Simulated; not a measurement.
`CCC(C)CS` + H–F → `CCF` + `CCCS`  (substitution at a C–C bond)

Gas-phase electronic energies from the program, PBE0-D4/def2-TZVP geometries. CBS: MP2 limit from def2 TZ/QZ plus the TZ coupled-cluster correction, frozen cores. This one scheme is used for every species. DFT in def2-TZVPP. B3LYP here is the variant with VWN-RPA as its local correlation; programs differ in this. One conformer a species, not always the lowest.

`CCC(C)CS`:

Cartesian coordinates in Å:
```
C -1.871 0.605 0.958
C -0.909 0.564 -0.216
C 0.408 -0.147 0.078
C 0.216 -1.639 0.316
C 1.416 0.051 -1.050
S 1.964 1.755 -1.328
H -2.771 1.170 0.706
H -2.190 -0.393 1.268
H -1.410 1.090 1.824
H -0.684 1.586 -0.535
H -1.388 0.071 -1.072
H 0.837 0.295 0.987
H -0.207 -2.121 -0.571
H 1.165 -2.131 0.542
H -0.461 -1.828 1.151
H 2.297 -0.576 -0.894
H 0.976 -0.255 -2.004
H 2.612 1.903 -0.162
```

H–F:

```xyz
2

F    -0.133   -0.197    0.394
H     0.133    0.197   -0.394
```

`CCF`:

Cartesian coordinates in Å:
```
C -0.615 0.063 -0.458
C 0.625 -0.024 0.388
F 0.355 -0.713 1.560
H -0.398 0.607 -1.381
H -1.410 0.590 0.073
H -0.974 -0.933 -0.723
H 0.990 0.969 0.669
H 1.428 -0.559 -0.129
```

`CCCS`:

```xyz
12

C    -1.257    0.058    0.493
C    -0.347   -0.401   -0.631
C     1.048    0.197   -0.577
S     2.056   -0.312    0.843
H    -1.340    1.149    0.515
H    -0.883   -0.272    1.465
H    -2.263   -0.349    0.375
H    -0.789   -0.124   -1.595
H    -0.267   -1.492   -0.623
H     1.633   -0.125   -1.442
H     1.011    1.289   -0.608
H     1.399    0.383    1.784
```

Question: Is it downhill or uphill in electronic energy at CCSD(T)/CBS, and by how much? (An estimate is asked.)

Answer: Computed: Uphill: ΔE = +11.3 kcal/mol.

Question: What do these levels give: PBE-D4, r2SCAN-D4, B3LYP-D4, PBE, r2SCAN, PBE0, MP2/def2-TZVPP, SCS-MP2/def2-TZVPP, CCSD/def2-TZVPP, HF/def2-QZVPP, MP2/def2-QZVPP, HF/CBS(def2)? (An estimate is asked.)

Answer: the program gave: PBE-D4 7.8, r2SCAN-D4 7.2, B3LYP-D4 6.6, PBE 5.5, r2SCAN 6.4, PBE0 6.7, MP2/def2-TZVPP 13.4, SCS-MP2/def2-TZVPP 10.3, CCSD/def2-TZVPP 9.5, HF/def2-QZVPP 1.5, MP2/def2-QZVPP 13.9, HF/CBS(def2) 1.5 kcal/mol.

Largest T1 diagnostic among the species: 0.010.

From PBE to PBE0 (25 % exact exchange), in def2-TZVPP and without D4, ΔE moves by +1.2 kcal/mol. In def2-TZVPP, CCSD(T) changes the Hartree–Fock value by +9.1 kcal/mol (the triples alone add +1.0 kcal/mol) and MP2 changes it by +11.9 kcal/mol.

Wall-clock times of runs on species here (2 to 18 atoms): CCSD(T)/def2-QZVPP single point, 0.75 s on 2 threads; B3LYP-D4/def2-TZVPP single point (4 runs), 0.25 to 5.5 s each on 2 to 4 threads, plus one NVIDIA H100 GPU for one of the runs; CCSD(T)/def2-TZVPP single point (4 runs), 0.25 to 72 s each on 2 to 4 threads, plus one NVIDIA H100 GPU for one of the runs; PBE0-D4/def2-TZVP vibrational analysis (2 runs), 1.2 to 30 s each on 2 threads. They ran on AMD EPYC 7R13 or Intel Xeon Platinum 8488C (where recorded). Some hosts and some GPUs were shared, and the program was a development build.
